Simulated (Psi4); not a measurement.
**CHCl3 (chloroform) at 3 levels**

We compute a comparison of 3 runs (TPSSh/6-311+G**, wB97X-V/6-311+G**, MP3/6-311+G**) of CHCl3 (chloroform). 

The calculation is run with Psi4 1.11.

**1. The structure to begin with**

The species is CHCl3 (5 atoms), meant as a singlet with charge 0. SMILES: `ClC(Cl)Cl`. The C2–Cl4 distance was set to 3.166 Å, away from the relaxed value. At this shape a bond of the SMILES string is far longer than usual.

Bond lengths: Cl1–C2 1.759 Å, C2–Cl3 1.759 Å, C2–H5 1.085 Å. Angles: Cl1–C2–Cl3 111.2°, Cl1–C2–H5 107.7°, Cl3–C2–H5 107.7°.

**2. Energy and gradient at TPSSh/6-311+G(d,p) (run 1)**

Input file calc.py:

```python
import psi4

psi4.set_memory(2200000000)
psi4.set_num_threads(1)
psi4.set_output_file('output.dat', False)

mol = psi4.geometry("""
0 1
Cl     0.314615     0.668174     2.510890
C      1.036195     0.361884     0.936200
Cl     2.219955    -0.936486     1.022080
Cl    -1.182490    -0.256800    -1.236530
H      1.556095     1.263124     0.630020
units angstrom
symmetry c1
no_reorient
no_com
""")

psi4.set_options({
    'basis': '6-311+G**',
    'puream': True,
    'e_convergence': 1e-09,
    'd_convergence': 1e-08,
    'scf_type': 'pk',
    'dft_radial_points': 99,
    'dft_spherical_points': 590,
})

e, wfn = psi4.gradient("TPSSH", return_wfn=True)
psi4.oeprop(wfn, "DIPOLE", "LOWDIN_CHARGES", "MAYER_INDICES")
print('gradient / Eh bohr^-1')
print(e.np.round(6))
print(f'energy = {wfn.energy():.10f} Eh')
for k, v in sorted(psi4.core.scalar_variables().items()):
    print(f'{k:45s} {v:18.10f}')
```

The run is started by

```bash
python calc.py
```

output.dat:

```text
[...]
  Running in c1 symmetry.
[...]
  Nuclear repulsion =  218.107461433922651
[...]
  Multiplicity = 1
[...]
  Nalpha       = 29
  Nbeta        = 29
[...]
    Number of basis functions: 118
[...]
   @RKS iter   1: -1419.08424942226497   -1.41342e-01   4.36834e-03 DIIS/ADIIS
[...]
   @RKS iter  15: -1419.27110051215209   -1.34150e-11   3.05667e-09 DIIS
[...]
  @RKS Final Energy: -1419.27110051215209
   => Energetics <=
    Nuclear Repulsion Energy =            218.1074614339226514
    One-Electron Energy =               -2391.1940755407158576
    Two-Electron Energy =                 835.3916029127539105
    DFT Exchange-Correlation Energy =     -81.5760893181126789
    Empirical Dispersion Energy =           0.0000000000000000
    VV10 Nonlocal Energy =                  0.0000000000000000
    Total Energy =                      -1419.2711005121518610
[...]
  -Total Gradient:
     Atom            X                  Y                   Z
    ------   -----------------  -----------------  -----------------
       1        0.005822514905     0.004803031214     0.025181218387
       2       -0.019763807364     0.011945979897    -0.038122747752
       3        0.021266828610    -0.008203062072     0.013120214535
       4       -0.020691055640    -0.006074827227    -0.019934263072
       5        0.013361611498    -0.002474576761     0.019754272520
[...]
 Multipole Moments:
 ------------------------------------------------------------------------------------
     Multipole            Electronic (a.u.)      Nuclear  (a.u.)        Total (a.u.)
 ------------------------------------------------------------------------------------
 L = 1.  Multiply by 2.5417464519 to convert [e a0] to [Debye]
 Dipole X            :        -56.5501320           58.1253772            1.5752453
 Dipole Y            :         10.9106011          -10.3792754            0.5313257
 Dipole Z            :        -84.1358472           85.5794601            1.4436130
 Magnitude           :                                                    2.2017545
[...]
```

The script printed:

```text
gradient / Eh bohr^-1
[[ 0.005823  0.004803  0.025181]
 [-0.019764  0.011946 -0.038123]
 [ 0.021267 -0.008203  0.01312 ]
 [-0.020691 -0.006075 -0.019934]
 [ 0.013362 -0.002475  0.019754]]
energy = -1419.2711005122 Eh
CURRENT ENERGY                                  -1419.2711005122
CURRENT REFERENCE ENERGY                        -1419.2711005122
DD SOLVATION ENERGY                                 0.0000000000
DFT FUNCTIONAL TOTAL ENERGY                     -1419.2711005122
DFT TOTAL ENERGY                                -1419.2711005122
DFT VV10 ENERGY                                     0.0000000000
DFT XC ENERGY                                     -81.5760893181
GRID ELECTRONS ALPHA                               28.9999999541
GRID ELECTRONS BETA                                28.9999999541
GRID ELECTRONS TOTAL                               57.9999999083
NUCLEAR REPULSION ENERGY                          218.1074614339
ONE-ELECTRON ENERGY                             -2391.1940755407
PCM POLARIZATION ENERGY                             0.0000000000
PE ENERGY                                           0.0000000000
SCF ITERATION ENERGY                            -1419.2711005122
SCF ITERATIONS                                     15.0000000000
SCF TOTAL ENERGY                                -1419.2711005122
TWO-ELECTRON ENERGY                               835.3916029128
XC GRID RADIAL POINTS                              99.0000000000
XC GRID SPHERICAL POINTS                          590.0000000000
XC GRID TOTAL POINTS                           280811.0000000000
```

It took 84 s on 1 thread of AMD EPYC 7R43 (Zen 3), shared host; peak memory 0.67 GiB.

**3. The energy at wB97X-V/6-311+G(d,p) (run 2)**

Input file input.dat:

```
memory 2200 MB

molecule mol {
  Cl
  C 1 1.759017
  Cl 2 1.759099 1 111.15337
  Cl 2 3.1664 1 111.15318 3 124.37091
  H 2 1.084562 1 107.73859 3 -117.81437
  units angstrom
  symmetry c1
  no_reorient
  no_com
}

set basis 6-311+G**
set puream true
set e_convergence 1e-09
set d_convergence 1e-08
set scf_type pk
set dft_radial_points 99
set dft_spherical_points 590

energy_value, wavefunction = energy("wb97x-v", return_wfn=True)
```

The run is started by

```bash
psi4 -n 1 input.dat output.dat
```

output.dat:

```text
[...]
  Running in c1 symmetry.
[...]
  Nuclear repulsion =  218.107434180851897
[...]
  Multiplicity = 1
[...]
  Nalpha       = 29
  Nbeta        = 29
[...]
    Number of basis functions: 118
[...]
   @RKS iter   1: -1418.82421908094830   -3.57164e-01   3.82466e-03 ADIIS/DIIS
[...]
   @RKS iter  16: -1418.97468680530096   -2.50111e-12   6.46319e-09 DIIS
[...]
    Orbital Energies [Eh]
    ---------------------
    Doubly Occupied:
       1A   -101.629353     2A   -101.629338     3A   -101.498725
       4A    -10.516432     5A     -9.652148     6A     -9.652119
       7A     -9.519062     8A     -7.410435     9A     -7.410419
      10A     -7.400294    11A     -7.400277    12A     -7.398117
      13A     -7.398101    14A     -7.277197    15A     -7.266703
      16A     -7.266694    17A     -1.111186    18A     -1.027705
      19A     -0.866695    20A     -0.827211    21A     -0.654657
      22A     -0.621331    23A     -0.567510    24A     -0.493873
      25A     -0.493164    26A     -0.475911    27A     -0.377724
      28A     -0.377637    29A     -0.369835
[...]
  @RKS Final Energy: -1418.97468680530096
   => Energetics <=
    Nuclear Repulsion Energy =            218.1074341808518966
    One-Electron Energy =               -2390.7399039006309067
    Two-Electron Energy =                 821.3324439810048716
    DFT Exchange-Correlation Energy =     -67.9145757212115626
    Empirical Dispersion Energy =           0.0000000000000000
    VV10 Nonlocal Energy =                  0.2399146546845106
    Total Energy =                      -1418.9746868053009621
[...]
 Multipole Moments:
 ------------------------------------------------------------------------------------
     Multipole            Electronic (a.u.)      Nuclear  (a.u.)        Total (a.u.)
 ------------------------------------------------------------------------------------
 L = 1.  Multiply by 2.5417464519 to convert [e a0] to [Debye]
 Dipole X            :         -0.1860515           -1.7944449           -1.9804964
 Dipole Y            :         -1.6615593            0.4492480           -1.2123114
 Dipole Z            :         -1.1389583            0.3079047           -0.8310536
 Magnitude           :                                                    2.4663161
[...]
```

It took 1.8 min on 1 thread of AMD EPYC 7R43 (Zen 3), shared host; peak memory 0.87 GiB.

**4. A single-point energy at MP3/6-311+G(d,p) (run 3)**

Input file calc.dat:

```
memory 2200 mb

molecule {
  Cl
  C 1 1.759017
  Cl 2 1.759099 1 111.15337
  Cl 2 3.1664 1 111.15318 3 124.37091
  H 2 1.084562 1 107.73859 3 -117.81437
  symmetry c1
}

set basis 6-311+G**
set puream true
set e_convergence 1e-09
set d_convergence 1e-08
set scf_type pk
set num_frozen_docc 16
set mp_type conv

E, wfn = energy('mp3', return_wfn=True)
print_variables()
```

The run is started by

```bash
psi4 calc.dat calc.out -n 1
```

calc.out:

```text
[...]
  Running in c1 symmetry.
[...]
  Nuclear repulsion =  218.107434180851897
[...]
  Multiplicity = 1
[...]
  Nalpha       = 29
  Nbeta        = 29
[...]
    Number of basis functions: 118
[...]
   @RHF iter   1: -1416.64402426979086   -4.61505e-01   3.83302e-03 DIIS/ADIIS
[...]
   @RHF iter  15: -1416.80166785339861   -6.45741e-11   8.03018e-09 DIIS
[...]
    Orbital Energies [Eh]
    ---------------------
    Doubly Occupied:
       1A   -104.940667     2A   -104.940651     3A   -104.776244
       4A    -11.526180     5A    -10.665066     6A    -10.665040
       7A    -10.498179     8A     -8.133151     9A     -8.133134
      10A     -8.129910    11A     -8.129893    12A     -8.129526
      13A     -8.129510    14A     -7.965615    15A     -7.963558
      16A     -7.963556    17A     -1.275918    18A     -1.178184
      19A     -0.979907    20A     -0.938782    21A     -0.722448
      22A     -0.670940    23A     -0.607160    24A     -0.541691
      25A     -0.537703    26A     -0.520840    27A     -0.394587
      28A     -0.394546    29A     -0.361922
[...]
  @RHF Final Energy: -1416.80166785339861
   => Energetics <=
    Nuclear Repulsion Energy =            218.1074341808518966
    One-Electron Energy =               -2390.1891881900924091
    Two-Electron Energy =                 755.2800861558414454
    Total Energy =                      -1416.8016678533988397
[...]
 Multipole Moments:
 ------------------------------------------------------------------------------------
     Multipole            Electronic (a.u.)      Nuclear  (a.u.)        Total (a.u.)
 ------------------------------------------------------------------------------------
 L = 1.  Multiply by 2.5417464519 to convert [e a0] to [Debye]
 Dipole X            :         -0.6473529           -1.7944449           -2.4417978
 Dipole Y            :         -1.9706886            0.4492480           -1.5214406
 Dipole Z            :         -1.3508239            0.3079047           -1.0429192
 Magnitude           :                                                    3.0602024
[...]
	SCS-MP2 Total Energy (a.u.)        : -1417.37866194013577
	SOS-MP2 Total Energy (a.u.)        : -1417.37231666432058
[...]
	SOS-PI-MP2 Total Energy (a.u.)     : -1417.41621272669931
[...]
	MP2 Total Energy (a.u.)            : -1417.39135249176547
[...]
	SCS-MP3 Total Energy (a.u.)        : -1417.38583476998019
[...]
	MP3 Total Energy (a.u.)            : -1417.42004381114270
[...]
```

Wall time 30 s (1 thread of AMD EPYC 7R43 (Zen 3), shared host); peak memory 1.3 GiB.

**5. The series**

| run | level | task | properties | energy (Eh) | dipole moment (D) | HOMO energy (eV) | LUMO energy (eV) | wall time |
| --- | --- | --- | --- | --- | --- | --- | --- | --- |
| 1 | TPSSh/6-311+G** | gradient | (dipole, lowdin, mayer) | -1419.271101 | 5.60 | -7.18 | -6.07 | 84 s |
| 2 | wB97X-V/6-311+G** | energy | – | -1418.974687 | 6.27 | -10.06 | -4.10 | 1.8 min |
| 3 | MP3/6-311+G** | energy | – | -1417.420044 | – | -9.85 | -2.96 | 30 s |

**6. Outcome**

| quantity | value |
| --- | --- |
| run 3: total energy | -1417.42004 Eh |
| run 3: HOMO energy (Hartree–Fock orbitals) | -9.85 eV |
| run 3: LUMO energy (Hartree–Fock orbitals) | -2.96 eV |
| run 3: HOMO–LUMO gap (Hartree–Fock orbitals) | 6.88 eV |
| run 3: correlation energy (16 core orbitals frozen) | -618.4 mEh |

In words: Totals of different functionals can't be ranked against each other. In runs 1, 2, 3 a closed-shell determinant meets a far-stretched bond, which it describes badly. All runs together took 3.7 min, the longest 1.8 min.
